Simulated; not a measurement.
# CCSD/6-31G(d) (spherical functions) run of C5H11Cl (2-chloro-3-methylbutane)

Aim: the vertical singlet–triplet gap of C5H11Cl (2-chloro-3-methylbutane) at CCSD/6-31G* (spherical functions), from 2 runs. 

The calculation is run with an electronic-structure code.

23 further runs of the same task are left out: 1 that didn't finish, 22 set aside as unsound or not needed. Runs told in other sessions of the task aren't counted.

## (1) Starting point

C5H11Cl: 17 atoms, total charge 0, spin state singlet. SMILES: `CC(C)C(C)Cl`. The coordinates come from a PBE0-D4/def2-TZVP relaxation. This is one conformer, not always the lowest.

Bond lengths: C1–C2 1.521 Å, C2–C3 1.526 Å, C2–C4 1.526 Å, C4–C5 1.512 Å, C4–Cl6 1.807 Å, C1–H7 1.090 Å, C1–H8 1.095 Å, C1–H9 1.092 Å, C2–H10 1.097 Å, C3–H11 1.091 Å, C3–H12 1.092 Å, C3–H13 1.095 Å, C4–H14 1.094 Å, C5–H15 1.092 Å, C5–H16 1.092 Å, C5–H17 1.090 Å. Some angles: C1–C2–C3 110.0°, C1–C2–C4 111.9°, C3–C2–C4 110.6°, C2–C4–C5 114.9°, C2–C4–Cl6 109.8°, C5–C4–Cl6 107.8°, C1–C2–H10 108.8°, C3–C2–H10 108.5°, C4–C2–H10 107.0°, C2–C1–H7 111.7°.

## (2) The energy at CCSD/6-31G(d) (spherical functions)

The input, in.yaml:

```yaml
crystal:
  periodic: [false, false, false]
  atoms:
    - {symbol: C, position_ang: [0.462380, 1.729000, -0.715860]}
    - {symbol: C, position_ang: [-0.118150, 0.340340, -0.495540]}
    - {symbol: C, position_ang: [0.783310, -0.709390, -1.138430]}
    - {symbol: C, position_ang: [-0.322210, 0.036850, 0.986050]}
    - {symbol: C, position_ang: [-0.842630, -1.350590, 1.285390]}
    - {symbol: Cl, position_ang: [-1.476870, 1.227720, 1.701880]}
    - {symbol: H, position_ang: [-0.172600, 2.504700, -0.288090]}
    - {symbol: H, position_ang: [1.452720, 1.809390, -0.255920]}
    - {symbol: H, position_ang: [0.576150, 1.929950, -1.783400]}
    - {symbol: H, position_ang: [-1.105110, 0.291000, -0.971890]}
    - {symbol: H, position_ang: [0.335280, -1.703760, -1.136990]}
    - {symbol: H, position_ang: [0.986550, -0.439870, -2.177030]}
    - {symbol: H, position_ang: [1.746400, -0.768940, -0.621020]}
    - {symbol: H, position_ang: [0.614680, 0.212030, 1.522200]}
    - {symbol: H, position_ang: [-0.104800, -2.104260, 1.002840]}
    - {symbol: H, position_ang: [-1.766740, -1.543760, 0.735640]}
    - {symbol: H, position_ang: [-1.048380, -1.460420, 2.350160]}
basis:
  gaussian: {orbitals: 6-31G_st_-spherical.json}
correlation: {method: ccsd, frozen_orbitals: {C: 1, Cl: 5, H: 0}}
accuracy: high
scf: {omitted_lower_state_checks: [cluster_reference, increment]}
```

The basis set 6-31G* is read from a file made from the Basis Set Exchange's data (not shown).

Launch:

```bash
$ dft run in.yaml --threads 1 --pin off --max-ram 3480MiB --events-out events.jsonl --progress --plain --runs-dir runs
```

The program printed, cut to the lines that bear on the results:

```text
Warning: RAYON_NUM_THREADS=1 ignored (pool sized by the plan → 1); use --threads N
Functional definition: HF
  name "HF"
[...]
2836 factors; integrals over basis functions are off by at most 4.4e-9 eV
[...]
mean field -17829.76096596 eV, -655.2316300530 hartree, gradient 1.3e-8 eV, S^2 0.000000; 0 other end points of the search recorded, 0 dependent functions left out
10 core orbitals not correlated: weight in the atoms' cores, before any rotation towards them, 1.000 or more for the frozen orbitals, at most 0.000 for the correlated occupied ones
reference -17829.76096596 eV, -655.2316300530 hartree; 19, 19 occupied and 81, 81 virtual orbitals, 2836 factors
second order -21.38217252 eV of doubles, -0.00000000 eV of singles
cycle   1  -22.66533354 eV  change    -1.3e0 eV  update   9.7e-2
[...]
cycle  20  -23.38381294 eV  change   9.7e-10 eV  update   1.6e-9
Total energy: -17853.14477890 eV, -656.0909693283 hartree
Checks for a lower state left out: cluster_reference, increment
```

Run time: 52 s. Hardware: 1 thread of Arm Neoverse V2, shared host; peak memory 1.1 GiB.

## (3) The triplet, same level

The input, in.yaml:

```yaml
crystal:
  periodic: [false, false, false]
  atoms:
    - symbol: C
      position_ang: [0.462380, 1.729000, -0.715860]
    - symbol: C
      position_ang: [-0.118150, 0.340340, -0.495540]
    - symbol: C
      position_ang: [0.783310, -0.709390, -1.138430]
    - symbol: C
      position_ang: [-0.322210, 0.036850, 0.986050]
    - symbol: C
      position_ang: [-0.842630, -1.350590, 1.285390]
    - symbol: Cl
      position_ang: [-1.476870, 1.227720, 1.701880]
    - symbol: H
      position_ang: [-0.172600, 2.504700, -0.288090]
    - symbol: H
      position_ang: [1.452720, 1.809390, -0.255920]
    - symbol: H
      position_ang: [0.576150, 1.929950, -1.783400]
    - symbol: H
      position_ang: [-1.105110, 0.291000, -0.971890]
    - symbol: H
      position_ang: [0.335280, -1.703760, -1.136990]
    - symbol: H
      position_ang: [0.986550, -0.439870, -2.177030]
    - symbol: H
      position_ang: [1.746400, -0.768940, -0.621020]
    - symbol: H
      position_ang: [0.614680, 0.212030, 1.522200]
    - symbol: H
      position_ang: [-0.104800, -2.104260, 1.002840]
    - symbol: H
      position_ang: [-1.766740, -1.543760, 0.735640]
    - symbol: H
      position_ang: [-1.048380, -1.460420, 2.350160]
basis:
  gaussian:
    orbitals: 6-31G_st_-spherical.json
accuracy: high
scf:
  omitted_lower_state_checks: [cluster_reference, increment]
correlation:
  method: ccsd
  frozen_orbitals: {C: 1, Cl: 5, H: 0}
magnetization:
  spin_polarized: true
  initial_magnetization: 2
```

The basis set 6-31G* is read from a file made from the Basis Set Exchange's data (not shown).

Launch:

```bash
$ dft run in.yaml --threads 1 --pin off --max-ram 3480MiB --events-out events.jsonl --progress --plain --runs-dir runs
```

The program printed, cut to the lines that bear on the results:

```text
Warning: RAYON_NUM_THREADS=1 ignored (pool sized by the plan → 1); use --threads N
[... 2 set-up lines as earlier in the session ...]
[...]
2836 factors; integrals over basis functions are off by at most 4.4e-9 eV
[...]
mean field -17822.92958477 eV, -654.9805814247 hartree, gradient 2.5e-8 eV, S^2 2.015440; 4 other end points of the search recorded, 0 dependent functions left out
10 core orbitals not correlated: weight in the atoms' cores, before any rotation towards them, 1.000 or more for the frozen orbitals, at most 0.000 for the correlated occupied ones
reference -17822.92958477 eV, -654.9805814247 hartree; 20, 18 occupied and 80, 82 virtual orbitals, 2836 factors
second order -20.89743735 eV of doubles, -0.00000000 eV of singles
cycle   1  -22.26955115 eV  change    -1.4e0 eV  update   1.0e-1
[...]
cycle  37  -23.04864522 eV  change   -1.9e-9 eV  update   2.5e-9
Total energy: -17845.97822999 eV, -655.8276035137 hartree
Checks for a lower state left out: cluster_reference, increment
```

It took 7.6 min on 1 thread of Arm Neoverse V2, shared host; peak memory 2.3 GiB.

## (4) What came out

Level: CCSD/6-31G* (spherical functions), 10 core orbitals frozen.

```
                                             quantity          value
                                singlet: total energy  -656.09097 Eh
singlet: correlation energy (10 core orbitals frozen)     -859.3 mEh
                               singlet: T1 diagnostic          0.008
                                triplet: total energy  -655.82760 Eh
triplet: correlation energy (10 core orbitals frozen)     -847.0 mEh
           triplet: ⟨S²⟩ of the reference determinant          2.015
                               triplet: T1 diagnostic          0.019
     vertical energy of the triplet above the singlet       7.167 eV
```

In words: At this shape the triplet lies 7.17 eV (691 kJ/mol) above the singlet.
